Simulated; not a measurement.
C4H10, triplet, at the geometry of the source list (a higher spin typed on purpose: for a closed-shell molecule this is an excited state), with bond 11-3 at 3.0 times its length; HF/STO-3G.

Input for the program:
Input:
```yaml
crystal:
  periodic: [false, false, false]
  atoms:
    - {symbol: C, position_ang: [-0.03590000, 1.36340000, -0.48850000]}
    - {symbol: C, position_ang: [0.02980000, 0.12190000, 0.39650000]}
    - {symbol: C, position_ang: [1.26030000, -0.71250000, 0.05250000]}
    - {symbol: C, position_ang: [-1.23910000, -0.71120000, 0.23980000]}
    - {symbol: H, position_ang: [0.85810000, 1.97080000, -0.36510000]}
    - {symbol: H, position_ang: [-0.11450000, 1.07820000, -1.53570000]}
    - {symbol: H, position_ang: [-0.90090000, 1.97170000, -0.23340000]}
    - {symbol: H, position_ang: [0.10820000, 0.44330000, 1.44170000]}
    - {symbol: H, position_ang: [2.16890000, -0.12850000, 0.18190000]}
    - {symbol: H, position_ang: [1.21320000, -1.04820000, -0.98150000]}
    - {symbol: H, position_ang: [1.44570000, -3.34050000, 1.97850000]}
    - {symbol: H, position_ang: [-1.20550000, -1.58720000, 0.88380000]}
    - {symbol: H, position_ang: [-2.11770000, -0.12630000, 0.50310000]}
    - {symbol: H, position_ang: [-1.34700000, -1.04690000, -0.78970000]}
basis:
  gaussian:
    orbitals: STO-3G
hamiltonian:
  xc: hf
magnetization: {spin_polarized: true, initial_magnetization: 2}
scf: {lower_state_search: off}
```

Output, abridged:

```
Functional definition: HF
these checks for a lower state are left out or cut short: stability, starts, cluster_reference, orbital_swaps, neighbouring_geometries, increment
417 factors; integrals over basis functions are off by at most 3.4e-5 eV
mean field evaluation 1: about -4223.9105 eV, gradient 1.1e1 eV
mean field evaluation 2: about -4224.1733 eV, gradient 1.1e1 eV
mean field evaluation 4: about -4225.3817 eV, gradient 1.1e0 eV
mean field evaluation 8: about -4225.4036 eV, gradient 1.5e-2 eV
mean field -4225.40362829 eV, -155.2807192583 hartree, gradient 3.0e-6 eV, S^2 2.009008; 0 other end points of the search recorded, 0 dependent functions left out
reference -4225.40362829 eV, -155.2807192583 hartree; 18, 16 occupied and 12, 14 virtual orbitals, 417 factors
Total energy: -4225.40362829 eV, -155.2807192583 hartree
Checks for a lower state left out: stability, starts, cluster_reference, orbital_swaps, neighbouring_geometries, increment
```
